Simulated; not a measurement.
Related cells compared by their volume per atom.

Cell A: AgI (rock salt, Fm-3m), 2 atoms in the cell; this is a cell whose start was taken from, or built on, an entry of a structure database, and that this text hasn't matched to a measured one, k-point mesh 10×10×10 on the run's own vectors.
```yaml
crystal:
  lattice:
    - [0.00000, 3.07917, 3.07917]
    - [3.07917, 0.00000, 3.07917]
    - [3.07917, 3.07917, 0.00000]
  atoms:
    - { symbol: Ag, position: [0.00000, 0.00000, 0.00000] }
    - { symbol: I, position: [0.50000, 0.50000, 0.50000] }
```

Cell B: AgI (wurtzite, P6₃mc), 4 atoms in the cell, k-point mesh 12×12×6 on the run's own vectors.
```yaml
crystal:
  lattice:
    - [4.69089, 0.00000, 0.00000]
    - [-2.34544, 4.06243, 0.00000]
    - [0.00000, 0.00000, 7.64764]
  atoms:
    - { symbol: Ag, position: [0.33333, 0.66667, 0.00190] }
    - { symbol: Ag, position: [0.66667, 0.33333, 0.50190] }
    - { symbol: I, position: [0.33333, 0.66667, 0.37800] }
    - { symbol: I, position: [0.66667, 0.33333, 0.87800] }
```

Computed with an electronic-structure code (plane waves, PAW), the program's default PAW set. Each column's cells are at rest at that level. No structure search was made; lower ones may exist. The meshes named are those of the closing points.

Values (Å³):

```json
[
 {"cell": "A", "PBE": "29.19"},
 {"cell": "B", "PBE": "36.43"}
]
```

With PBE the value of B exceeds that of A by 7.24 Å³.

The program is a quantum-chemistry and plane-wave code.
